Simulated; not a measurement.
Chalcopyrite CuGaS2, treated with r²SCAN-D4 (plane waves, PAW).

Excerpt of the program's output:

```
Relaxation: its limit of steps is 80 (relax.max_steps)
Crystal: 8 atoms, lattice volume = 140.939 Å³
Basis set: ecut = 560 eV, 4251 PW (Γ), exchange–correlation on 150×150×150 points (27 copies of the dense FFT grid, shifted against one another)
Bands: 53, of which v1, the nominal top of the filled ones, is band 44 counted from 1 (43 counted from 0)
Symmetry: 8 space group operations
Space group: I-42d (ITA 122), of the structure as read, at distance tolerance 5.2e-5 Å
k-points: 102 of 1000 (time reversal used)
Functional: x = r2scan, c = r2scan; τ floored in thin density (d = 2e-4 eV/Å³)
SCF iter   1: F=—  HF=-24473.066561 eV  |F-HF|=—  |Δ(HF+E_count)|=         —  Δρ=2.28e-2  dr2=4.57e-1  dr2_τ=3.42e-2
SCF iter   2: F=—  HF=-24473.124161 eV  |F-HF|=—  |Δ(HF+E_count)|=   5.76e-2  Δρ=1.63e-2  dr2=2.14e-1  dr2_τ=3.41e-3
  ...
SCF 1 converged in 9 iterations: F = -24473.055253 eV  dr2 = 1.22e-8
Crystal: 8 atoms, lattice volume = 140.939 Å³
Initial density: handed on by an earlier stage of this run
SCF 2 converged in 5 iterations: F = -24473.056464 eV  dr2 = 2.28e-7
Crystal: 8 atoms, lattice volume = 140.939 Å³
SCF 3 converged in 6 iterations: F = -24473.056782 eV  dr2 = 6.96e-9
Crystal: 8 atoms, lattice volume = 140.939 Å³
SCF iter   6: F=—  HF=-24473.056782 eV  |F-HF|=—  |Δ(HF+E_count)|=  6.18e-11  Δρ=1.23e-7  dr2=2.50e-11  dr2_τ=3.80e-13
SCF iter   7: F=-24473.056782 eV  HF=-24473.056782 eV  |F-HF|=3.64e-12  |Δ(HF+E_count)|=  2.18e-11  Δρ=3.12e-8  dr2=1.57e-12  dr2_τ=3.01e-14
SCF 4 converged in 7 iterations: F = -24473.056782 eV  dr2 = 1.57e-12
SCF converged after 7 iterations
Free energy (F): -24473.056782 eV
Internal energy: -24473.056782 eV  (E = F + TS)
E sigma→0 (E₀):  -24473.056782 eV
Fermi energy:    9.694067 eV
--- Forces (eV/Å), atoms counted from 1 ---
  atom   1  Ga     0.00000000     0.00000000     0.00000000
  atom   2  Ga     0.00000000    -0.00000000     0.00000000
  atom   3  Cu     0.00000000     0.00000000    -0.00000000
  atom   4  Cu     0.00000000    -0.00000000     0.00000000
  atom   5  S      0.00042039     0.00000000    -0.00000000
  atom   6  S      0.00000000    -0.00042039    -0.00000000
  atom   7  S     -0.00042039     0.00000000     0.00000000
  atom   8  S      0.00000000     0.00042039     0.00000000
--- Stress (GPa, compression-positive) ---
        3.996778      -0.000000      -0.000000
       -0.000000       3.996778      -0.000000
       -0.000000      -0.000000       4.014244
  P = ⅓ Tr σ = 4.0026 GPa (40.026 kbar)
```

**Question.** Write an input file that produces this run.

**Answer.** Several could match; the one computed here: 
Input:
```yaml
crystal:
  lattice:
    - [-2.6120134979, 2.6120134979, 5.1644157368]
    - [2.6120134979, -2.6120134979, 5.1644157368]
    - [2.6120134979, 2.6120134979, -5.1644157368]
  atoms:
    - { symbol: Ga, position: [0.5, 0.5, 0.0] }
    - { symbol: Ga, position: [0.25, 0.75, 0.5] }
    - { symbol: Cu, position: [0.0, 0.0, 0.0] }
    - { symbol: Cu, position: [0.75, 0.25, 0.5] }
    - { symbol: S, position: [0.875, 0.8754420871, 0.5004420871] }
    - { symbol: S, position: [0.1245579129, 0.625, -0.0004420871] }
    - { symbol: S, position: [0.375, 0.3745579129, 0.4995579129] }
    - { symbol: S, position: [0.6254420871, 0.125, 1.0004420871] }
basis:
  ecutwfc: 560
  ecutrho_ratio: 4
  xc_grid: 3
kpoints:
  mp_grid: { grid: [10, 10, 10] }
hamiltonian:
  xc: r2scan
  dispersion: d4
  pseudopotentials: { kind: paw }
scf:
  occupations: { method: fermi_dirac, width: 0.01 }
output:
  forces: true
  stress: true
  eigenvalues: true
relax:
  f_tol: 0.004
  escape_saddle: false
  max_steps: 80
  cell: { stress_tol: 0.02, fix: [volume] }
```

The cell is one volume of an energy–volume scan, off the minimum.

The PAW data were made under PBE.

Computing time: around 7 core-minutes (rough).

The program is an electronic-structure code.
